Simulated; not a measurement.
A nudged elastic band was laid between two geometries of C2H7NS (11 atoms, charge 0, multiplicity 1).

Level of theory: RKS CAM-B3LYP-D4/def2-SVP.

```json
{"movable images": "7", "climbing image": "yes", "spring": "5.0 eV/Å²", "optimiser": "quadratic models (default)", "start path": "through a guess of the saddle point", "force threshold": "0.05 eV/Å", "iteration limit": "60", "end points": "relaxed"}
```

Image 0:

```xyz
11
Properties=species:S:1:pos:R:3
C -0.595 1.464 0.112
N -0.463 0.090 0.537
C 0.571 -0.643 -0.136
S 0.734 -2.273 0.678
H -1.421 1.944 0.657
H -0.782 1.593 -0.975
H 0.324 2.023 0.354
H -1.347 -0.410 0.472
H 1.515 -0.083 -0.042
H 0.395 -0.806 -1.220
H 1.133 -2.954 -0.415
```

Image 8:

```xyz
11
Properties=species:S:1:pos:R:3
C -0.806 1.638 -0.191
N -0.535 0.255 0.353
C 0.704 -0.457 -0.078
S 0.958 -2.081 0.698
H -0.536 0.303 1.376
H -0.801 1.504 -1.290
H 0.099 2.217 0.073
H -1.344 -0.330 0.130
H 1.550 0.180 0.207
H 0.678 -0.520 -1.172
H 0.099 -2.766 -0.086
```

Which bonds break or form, and what moves?

Bonds broken: C1–H5. Bonds formed: N2–H5.

Give the energies along the band, and the barrier.

The run converged. The highest image is number 6 of 0 to 8, 3.59 eV above the first end and 0.82 eV above the last; the last end lies 2.77 eV above the first. A structure lower than the first end lies on the path between it and the top, so the climb from that side starts below the end, which may itself be a saddle point or a shallow side well. Neighbouring images differ by up to 1.8 eV, so the band resolves the path poorly. A vibrational analysis at the climbing image gives one clearly imaginary mode, 1509i cm⁻¹: a first-order saddle point. The orbitals stay closed-shell, which can raise the energy where a bond breaks towards radicals; this wasn't checked here.

```csv
image,path coordinate (Å),energy (eV),C1–H5 (Å),N2–H5 (Å)
0,0.00,0.00,1.10,2.09
1,0.56,0.00,1.10,2.09
2,1.11,-0.01,1.10,2.09
3,1.67,0.01,1.10,2.09
4,2.23,0.16,1.09,2.00
5,2.78,1.76,1.12,1.58
6,3.34,3.59,1.44,1.13
7,3.98,2.85,1.98,1.02
8,4.63,2.77,2.08,1.02
```

What is the geometry of the highest image?


```xyz
11
Properties=species:S:1:pos:R:3
C -0.750 1.603 -0.149
N -0.487 0.154 0.376
C 0.760 -0.516 0.034
S 0.890 -2.224 0.633
H -0.771 0.941 1.131
H -1.183 1.568 -1.160
H 0.244 2.071 -0.170
H -1.313 -0.428 0.253
H 1.588 0.038 0.497
H 0.901 -0.468 -1.059
H 0.188 -2.795 -0.367
```

Time of the run: 3.2 min on 2 threads of Intel(R) Xeon(R) Platinum 8488C (Sapphire Rapids), on a shared host, peak memory 0.25 GiB.
